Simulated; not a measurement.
The input, for the program:

```yaml
crystal:
  periodic: [false, false, false]
  atoms:
    - {symbol: C, position_ang: [0.000000, 0.000000, 0.000000]}
    - {symbol: Na, position_ang: [0.000000, 0.000000, 2.280800]}
basis:
  gaussian: {orbitals: x2c-TZVPPall}
total_charge: 1
magnetization: {spin_polarized: false, initial_magnetization: 2}
correlation: {active_space: {ras: {orbitals: [1, 2, 54], electrons: 4, max_holes: 2, max_particles: 2}, fixed_orbitals: true}}
output: {forces: true}
```

```sh
$ dft run in.yaml --threads 1 --pin off --events-out ev --progress --plain --max-ram 2393MiB
```

The program prints:

```
483 factors; integrals over basis functions are off by at most 1.1e-3 eV
mean field evaluation 1: about -5430.5712 eV, gradient 1.1e1 eV
mean field evaluation 2: about -5430.5720 eV, gradient 1.1e1 eV
mean field evaluation 4: about -5430.9418 eV, gradient 8.4e-1 eV
mean field evaluation 8: about -5430.9528 eV, gradient 1.9e-3 eV
mean field evaluation 16: about -5430.9528 eV, gradient 1.4e-4 eV
mean field evaluation 32: about -5430.5518 eV, gradient 3.5e-1 eV
mean field evaluation 64: about -5430.9518 eV, gradient 3.5e-1 eV
mean field -5430.95280986 eV, -199.5838345302 hartree, gradient 8.0e-6 eV, S^2 2.000000; 9 other end points of the search recorded, 0 dependent functions left out
reference -5430.95280986 eV, -199.5838345302 hartree; 9, 7 occupied and 54, 56 virtual orbitals, 483 factors
state -5433.39354916 eV, -199.6735300454 hartree
the calculation of the forces begins
Total energy: -5433.39354916 eV, -199.6735300454 hartree
Relativity: scalar
Atom 0 at     0.000000     0.000000     0.000000 Å, force     0.000000    -0.000000    -1.229044 eV/Å
Atom 1 at     0.000000     0.000000     2.280800 Å, force    -0.000000     0.000000     1.229044 eV/Å
Dipole moment:    -0.000000    -0.000000     0.588872 e Å
```

Forces (eV/Å):
```
C    0.000  0.000 -1.229
Na   0.000  0.000  1.229
```

Ran on 1 thread of Arm Neoverse V1, shared host: 4 s wall, 0.35 GiB peak host memory.
